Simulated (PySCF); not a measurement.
C2H3O (SMILES C[C-]=O), charge -1, singlet, geometry from GFN2-xTB (in this run its highest filled SCF level lies above zero, so its values depend strongly on the basis, on diffuse functions most of all). Base run: PBE/6-31G* (PySCF).

Geometry (Å):
```xyz
6

O      1.2022     0.3580     0.0204
C     -0.0239     0.6706    -0.0127
C     -0.9696    -0.6652    -0.0096
H     -0.4223    -1.6205     0.0200
H     -1.6371    -0.6216     0.8594
H     -1.5975    -0.6538    -0.9086
```
Charge -1, spin multiplicity 1.
All else is at PySCF's defaults.
Base energy -152.95861 Eh.

Each row names what was changed in the base input (with any setting that the change needs).

```
change                                                            ΔE vs base (kcal/mol)  <S^2>  SCF cycles        outcome
----------------------------------------------------------------  ---------------------  -----  ----------  -------------
base                                                                              0.000  0.000          11      converged
charge = -1; multiplicity = 3                                                     36.76  2.003          11      converged
charge = -2; multiplicity = 2; reference = restricted open-shell                      -      -          50  not converged
charge = -2; multiplicity = 2                                                     232.8  0.753          19      converged
charge = -1; multiplicity = 3; reference = restricted open-shell                      ?  2.000          11      converged
charge = 0; multiplicity = 4                                                          ?      ?          11      converged
charge = 0; multiplicity = 2; reference = restricted open-shell                   -9.37  0.750          11      converged
charge = 0; multiplicity = 4; reference = restricted open-shell                   109.4  3.750          12      converged
charge = 1; multiplicity = 1                                                      203.7  0.000          11      converged
reference = unrestricted                                                          0.000  0.000          11      converged
charge = -1; multiplicity = 5; reference = restricted open-shell                  223.2  6.000          13      converged
charge = -1; multiplicity = 5                                                     221.8  6.005          12      converged
charge = 0; multiplicity = 2                                                      -9.87  0.752          12      converged
```

Q: Some entries are withheld; supply them.

A: 
- charge = -1; multiplicity = 3; reference = restricted open-shell, ΔE vs base (kcal/mol): 37.58
- charge = 0; multiplicity = 4, ΔE vs base (kcal/mol): 108.2
- charge = 0; multiplicity = 4, <S^2>: 3.753

Open shells are given as the SCF converged; they aren't shown to be the lowest states, and a large step between rows can be another state.

All states are at the same geometry, so the differences are vertical. Another spin state of an ion may lie lower. Anions depend strongly on diffuse functions, and one that lies above the neutral species isn't bound at this level. A row whose <S^2> is well above S(S+1) is a mixture of spin states.
